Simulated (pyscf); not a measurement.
**Routes from H₂N–NH₂ + disilane (H₃Si–SiH₃)**

Candidate steps break at most two bonds and form at most two. Each was searched with GFN2-xTB (tblite) first. Optimised with ωB97X-D3(BJ)/def2-SVP in PySCF. Energies: ωB97M-D3(BJ)/def2-TZVP, kJ/mol, from the separated reactants, singlet surface; ΔG‡ with ideal gas, 1 atm, RRHO with modes under 100 cm⁻¹ raised to 100, one conformer, R ln 2 for chiral ones without a mode under 150 cm⁻¹.

```
products                             type    ΔE‡      ΔE  ΔG‡ 298 K  ΔG‡ 900 K  ν‡ (cm⁻¹)
-------------------  --------------------  -----  ------  ---------  ---------  ---------
H₂N–NH–SiH₃ + SiH₄   four-centre exchange  143.7   -44.6      184.9      273.0       351i
H₂N–SiH₃ + H₂N–SiH₃  four-centre exchange  298.3  -260.8      342.1      437.4       918i
```

Row 2: On the reactant side the descent ends in a complex (not fully relaxed), 23.7 kJ/mol under the separated species and 342.1 kJ/mol under the saddle at ωB97X-D3(BJ)/def2-TZVP. On the product side the descent ends in a complex (not fully relaxed), 18.3 kJ/mol under the separated species and 578.3 kJ/mol under the saddle at ωB97X-D3(BJ)/def2-TZVP. 

Candidates for which no direct saddle was found, with how the search ended (this doesn't prove that none exists):
- H₂N–SiH₂–SiH₃ + NH₃: saddle found joins the same species on both sides

Plain bond fissions and candidates not yet searched are not listed, and one of them may be faster. Each barrier is that of the saddle found; lower ones may exist. A restricted solution here is unstable towards spin polarisation, so biradical character is likely and single-reference numbers are less safe.
